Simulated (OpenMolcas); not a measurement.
# CH4BO (SMILES [BH]OC): a chain of runs, part 2 of 4

OpenMolcas 26.06. The steps go on from the part before.

### 4 The energy along one coordinate at CASPT2(3,3)/ANO-RCC-VDZP (DKH2, ipea shift 0.25 Eh, pt2 variant SS) (run 3)

File step3.inp:

```
>>> EXPORT MOLCAS_PRINT=2
>>> COPY $CurrDir/step2.RasOrb $Project.RasOrb
>>> ForEach K in (1, 2, 3, 4, 5, 6, 7, 8, 9)

&GATEWAY
 Coord = $CurrDir/point$K.xyz
 Basis = ANO-RCC-VDZP
 Group = NoSym

&SEWARD

&RASSCF
 FileOrb = $Project.RasOrb
 Spin = 2
 Nactel = 3 0 0
 Inactive = 10
 Ras2 = 3
 OrbListing = Nothing

&CASPT2
 Imaginary = 0.2
 Frozen = 3
>>> EndDo
```

Started as:

```sh
export MOLCAS_MEM=1860
pymolcas step3.inp > step3.log
```

Log:

```text
--- Start Module: gateway ---

                                              &GATEWAY

                       available to each process: 1.9 GB of memory, 1 thread

++    Symmetry information:
      ---------------------

                    Character Table for C1

                             E
                    a        1  x, y, xy, Rz, z, xz, Ry, yz, Rx, I
--

++    Basis set information:
      ----------------------

      Basis set label: B.ANO-RCC...3S2P1D.

      Electronic valence basis set:
      ------------------
      Associated Effective Charge   5.000000 au
      Associated Actual Charge      5.000000 au
      Nuclear Model: Point charge

      Shell  nPrim  nBasis  Cartesian Spherical Contaminant
         s      14       3        X
         p       9       2        X
         d       5       1                 X

      Basis set label: O.ANO-RCC...3S2P1D.

      Electronic valence basis set:
      ------------------
      Associated Effective Charge   8.000000 au
      Associated Actual Charge      8.000000 au
      Nuclear Model: Point charge

      Shell  nPrim  nBasis  Cartesian Spherical Contaminant
         s      14       3        X
         p       9       2        X
         d       4       1                 X

      Basis set label: C.ANO-RCC...3S2P1D.

      Electronic valence basis set:
      ------------------
      Associated Effective Charge   6.000000 au
      Associated Actual Charge      6.000000 au
      Nuclear Model: Point charge

      Shell  nPrim  nBasis  Cartesian Spherical Contaminant
         s      14       3        X
         p       9       2        X
         d       4       1                 X

      Basis set label: H.ANO-RCC...2S1P.

      Electronic valence basis set:
      ------------------
      Associated Effective Charge   1.000000 au
      Associated Actual Charge      1.000000 au
      Nuclear Model: Point charge

      Shell  nPrim  nBasis  Cartesian Spherical Contaminant
         s       8       2        X
         p       4       1        X
--

++    Molecular structure info:
      -------------------------

                    ************************************************
                    **** Cartesian Coordinates / bohr, angstrom ****
                    ************************************************

     Center  Label                x              y              z                     x              y              z
        1      B1              -2.547638      -1.844305      -0.503457             -1.348152      -0.975964      -0.266418
        2      O2              -0.568717      -1.242238       0.890027             -0.300952      -0.657364       0.470982
        3      C3               1.159627       0.733849       0.284181              0.613648       0.388336       0.150382
        4      H4              -3.131374      -0.802121      -2.447418             -1.657052      -0.424464      -1.295118
        5      H5               0.676144       1.576032      -1.299376              0.357800       0.834000      -0.687600
        6      H6               1.161138       2.095774       1.830733              0.614448       1.109036       0.968782
        7      H7               3.043117      -0.081379       0.098421              1.610348      -0.043064       0.052082

                    ***************************************
                    *    InterNuclear Distances / bohr    *
                    ***************************************

               1 B1            2 O2            3 C3            4 H4            5 H5            6 H6
    1 B1       0.000000
    2 O2       2.494075        0.000000
    3 C3       4.583782        2.694279        0.000000
    4 H4       2.281640        4.230775        5.313523        0.000000
    5 H5       4.767070        3.779657        1.857600        4.633660        0.000000
    6 H6       5.893020        3.875520        2.060744        6.717592        3.209818        0.000000
    7 H7       5.892937        3.875510        2.060737        6.717522        3.209892        3.358980

               7 H7
    7 H7       0.000000

                    *******************************************
                    *    InterNuclear Distances / angstrom    *
                    *******************************************

               1 B1            2 O2            3 C3            4 H4            5 H5            6 H6
    1 B1       0.000000
    2 O2       1.319808        0.000000
    3 C3       2.425633        1.425751        0.000000
    4 H4       1.207392        2.238830        2.811795        0.000000
    5 H5       2.522625        2.000108        0.983000        2.452027        0.000000
    6 H6       3.118452        2.050837        1.090499        3.554796        1.698562        0.000000
    7 H7       3.118408        2.050831        1.090495        3.554760        1.698602        1.777495

               7 H7
    7 H7       0.000000

                    **************************************
                    *    Valence Bond Angles / degree    *
                    **************************************
                          Atom centers                 Phi
                      2 O2       1 B1       4 H4       124.66
                      1 B1       2 O2       3 C3       124.08
                      2 O2       3 C3       5 H5       110.93
                      2 O2       3 C3       6 H6       108.45
                      2 O2       3 C3       7 H7       108.45
                      5 H5       3 C3       6 H6       109.90
                      5 H5       3 C3       7 H7       109.90
                      6 H6       3 C3       7 H7       109.17

[... 151 lines left out ...]
      Convergence after 10 iterations
[... 12 lines left out ...]
      conf/sym  111     Coeff  Weight
[... 14 lines left out ...]
      RASSCF energy for state  1                   -139.83442563
[... 42 lines left out ...]
      Dipole Moment (debye):
[... 116 lines left out ...]
      Imaginary shift                            0.20
[... 51 lines left out ...]
      Total energy:            -140.2243392071
[... 302 lines left out ...]
                                         RASSCF iterations: Energy and convergence statistics
[... 21 lines left out ...]
      energy=    -139.845210
[... 11 lines left out ...]
++    Final optimization conditions:
[... 17 lines left out ...]
      Von Neumann Entropy (Root   1) =  0.57302
[... 103 lines left out ...]
 ###    WARNING: User changed nr of frozen orbitals.                         ###
[... 88 lines left out ...]
      Reference energy:        -139.8452098672
[... 239 lines left out ...]
      Nuclear repulsion energy =   64.24959620
[... 88 lines left out ...]
      printout of CI-coefficients larger than  0.05 for root  1
[... 9 lines left out ...]
      *                                                    Final results                                                     *
[... 19 lines left out ...]
::    RASSCF root number  1 Total energy:   -139.84061613
[... 92 lines left out ...]
      Spin density orbitals for root   1 are written to the SPDORB.1 file
[... 98 lines left out ...]
  FINAL CASPT2 RESULT:
[... 27 lines left out ...]
::    CASPT2 Root  1     Total energy:   -140.22936114
[... 299 lines left out ...]
      Note: transformation to natural orbitals
[... 8 lines left out ...]
      Natural orbitals and occupation numbers for root  1
[... 20 lines left out ...]
      Final state energy(ies):
[... 94 lines left out ...]
      Natural orbitals for root   1 are written to the RASORB.1 file
[... 72 lines left out ...]
 Compute H0 matrices for state    1
[... 34 lines left out ...]
      Reference weight:           0.89003
[... 311 lines left out ...]
      Convergence after 11 iterations
[... 12 lines left out ...]
      conf/sym  111     Coeff  Weight
[... 14 lines left out ...]
      RASSCF energy for state  1                   -139.78652937
[... 42 lines left out ...]
      Dipole Moment (debye):
[... 116 lines left out ...]
      Imaginary shift                            0.20
[... 49 lines left out ...]
      Total energy:            -140.1732405182
[... 300 lines left out ...]
                                         RASSCF iterations: Energy and convergence statistics
[... 21 lines left out ...]
      energy=    -139.747904
[... 11 lines left out ...]
++    Final optimization conditions:
[... 17 lines left out ...]
      Von Neumann Entropy (Root   1) =  0.88620
[... 103 lines left out ...]
 ###    WARNING: User changed nr of frozen orbitals.                         ###
[... 87 lines left out ...]
      Reference energy:        -139.7479038081
[... 237 lines left out ...]
      Nuclear repulsion energy =   62.16525473
[... 88 lines left out ...]
      printout of CI-coefficients larger than  0.05 for root  1
[... 9 lines left out ...]
      *                                                    Final results                                                     *
[... 19 lines left out ...]
::    RASSCF root number  1 Total energy:   -139.71536050
[... 92 lines left out ...]
      Spin density orbitals for root   1 are written to the SPDORB.1 file
[... 96 lines left out ...]
  FINAL CASPT2 RESULT:
[... 29 lines left out ...]
::    CASPT2 Root  1     Total energy:   -140.09895553
[... 295 lines left out ...]
      Note: transformation to natural orbitals
[... 10 lines left out ...]
      Natural orbitals and occupation numbers for root  1
[... 20 lines left out ...]
      Final state energy(ies):
[... 94 lines left out ...]
      Natural orbitals for root   1 are written to the RASORB.1 file
[... 72 lines left out ...]
 Compute H0 matrices for state    1
[... 32 lines left out ...]
      Reference weight:           0.88917
[... 309 lines left out ...]
      Convergence after  9 iterations
[... 12 lines left out ...]
      conf/sym  111     Coeff  Weight
[... 18 lines left out ...]
      RASSCF energy for state  1                   -139.68422755
[... 42 lines left out ...]
      Dipole Moment (debye):
[... 23 lines left out ...]
      Total electronic spin=    1.000000
--

      LoProp population analysis for root number:  1
      -----------------------------------------------

++    LoProp analysis:
      ----------------

++    Static properties:
      ------------------

      LoProp Charges per center

                   B1       O2       C3       H4       H5       H6       H7
      Nuclear      5.0000   8.0000   6.0000   1.0000   1.0000   1.0000   1.0000
      Electronic  -4.8238  -8.3918  -5.9713  -1.0276  -1.0043  -0.8906  -0.8906

      Total        0.1762  -0.3918   0.0287  -0.0276  -0.0043   0.1094   0.1094
--

      Natural Bond Order analysis for root number:  1

++    Natural Bond Order analysis
      ---------------------------
      Based on LoProp computed density
      -------------------------------------------------------------------------------------
      Atom A       Atom B       Bond Order
      -------------------------------------------------------------------------------------
      NBO located      0.994 non-bonded electrons on atom B1
      NBO located      0.999 non-bonded electrons on atom O2
      NBO located      0.997 non-bonded electrons on atom C3
      The remaining   10.178 electrons are to be considered as diffuse
--

--

      Average orbitals are written to the RASORB file
      Natural orbitals for root   1 are written to the RASORB.1 file
      Spin density orbitals for root   1 are written to the SPDORB.1 file

--- Stop Module: rasscf /rc=_RC_ALL_IS_WELL_ ---
--- Module rasscf spent 1 second ---

--- Start Module: caspt2 ---

                                              &CASPT2

                       available to each process: 1.9 GB of memory, 1 thread

 ###############################################################################
 ###    WARNING: User changed nr of frozen orbitals.                         ###
 ###############################################################################

++    Wave function specifications:
      -----------------------------

      Number of closed shell electrons          14
      Number of electrons in active shells       3
      Max number of holes in RAS1 space          0
      Max number of electrons in RAS3 space      0
      Number of inactive orbitals                7
      Number of active orbitals                  3
      Number of secondary orbitals              49
      Spin quantum number                      0.5
      State symmetry                             1
      Number of CSFs                             8
      Number of CASSCF root(s) available         1
      CASPT2 state passed to geometry opt.       1
      A file JOBMIX will be created
      This is a CASSCF or RASSCF reference function
--

++    Orbital specifications:
      -----------------------

      Symmetry species                           1
                                                 a
      Frozen orbitals                            3
      Inactive orbitals                          7
      Active orbitals                            3
      Secondary orbitals                        49
      Deleted orbitals                           0
      Number of basis functions                 62
--

++    CASPT2 specifications:
      ----------------------

      Type of calculation                        SS-CASPT2
      Fock operator                              state-specific
      IPEA shift                                 0.25
      Real shift                                 0.00
      Imaginary shift                            0.20
      The input orbitals will be transformed to quasi-canonical
--

--------------------------------------------------------------------------------
 Estimated memory requirements:
  POLY3 :                   250248
  RHS:                      308418
  SIGMA :                   352900
  PRPCTL:                        0
 Available workspace:    232487588

++ CASPT2 computation for group   1

********************************************************************************
 Multi-State initialization phase begins for group   1
--------------------------------------------------------------------------------
********************************************************************************
 Compute H0 matrices for state    1
--------------------------------------------------------------------------------
--------------------------------------------------------------------------------
 H0 matrices have been computed.

********************************************************************************
  CASPT2 EQUATION SOLUTION
--------------------------------------------------------------------------------

  Total nr of CASPT2 parameters:
   Before reduction:      135415
   After  reduction:      129962

 Variance of |WF0>:       1.3861525515

 The contributions to the second order correlation energy in atomic units.
-----------------------------------------------------------------------------------------------------------------------------
  IT.      VJTU        VJTI        ATVX        AIVX        VJAI        BVAT        BJAT        BJAI        TOTAL       RNORM
-----------------------------------------------------------------------------------------------------------------------------
   1    -0.000041   -0.000128   -0.000081   -0.007970   -0.019748   -0.000721   -0.050246   -0.297241   -0.376177    0.001554
   2    -0.000042   -0.000130   -0.000082   -0.008023   -0.019765   -0.000722   -0.050279   -0.297261   -0.376304    0.000184
   3    -0.000042   -0.000130   -0.000082   -0.008024   -0.019764   -0.000722   -0.050277   -0.297258   -0.376301    0.000022
   4    -0.000042   -0.000130   -0.000082   -0.008024   -0.019764   -0.000722   -0.050276   -0.297258   -0.376299    0.000002
-----------------------------------------------------------------------------------------------------------------------------

  FINAL CASPT2 RESULT:

      Reference energy:        -139.6842275467
      E2 (Non-variational):      -0.3762990210
      Shift correction:          -0.0018998401
      E2 (Variational):          -0.3781988611
      Total energy:            -140.0624264079
      Residual norm:              0.0000003336
      Reference weight:           0.89077

      Contributions to the CASPT2 correlation energy
      Active & Virtual Only:         -0.0008048936
      One Inactive Excited:          -0.0583420161
      Two Inactive Excited:          -0.3171521113

++ Denominators, etc.
--------------------------------------------------------------------------------------------------------------
 Report on small energy denominators, large coefficients, and large energy contributions.
CASE  SYMM ACTIVE-MIX  NON-ACTIVE INDICES          DENOMINATOR     RHS VALUE       COEFFICIENT     CONTRIBUTION
ATVX     1  Mu1.0001  Se1.014                       0.22545652     -0.00010588     -0.00002209      0.00000000
ATVX     1  Mu1.0002  Se1.014                       0.29316189     -0.00015410      0.00057626     -0.00000009
ATVX     1  Mu1.0001  Se1.015                       0.26117886     -0.00000002      0.00000003     -0.00000000
--

   (Skipping property calculation,
    use PROP keyword to activate)
--

  Total CASPT2 energies:
::    CASPT2 Root  1     Total energy:   -140.06242641

  A NEW JOBIPH FILE NAMED 'JOBMIX' IS PREPARED.
********************************************************************************
--- Stop Module: caspt2 /rc=_RC_ALL_IS_WELL_ ---

>>> END FOREACH

.##################.
.# Happy landing! #.
.##################.

    Timing: Wall=56.06 User=49.71 System=6.26
```

Run time: 56 s. Hardware: 1 thread of Arm Neoverse V2, shared host; peak memory 0.41 GiB.

The scan, from its lowest point:

```
H5–C3 (Å)  energy (kJ/mol)
    0.983             26.8
    1.093              0.0
    1.202             13.6
    1.366             69.0
    1.584            161.0
    1.858            266.0
    2.185            356.0
    2.622            420.9
    3.278            451.9
```

[end of part 2 of 4]
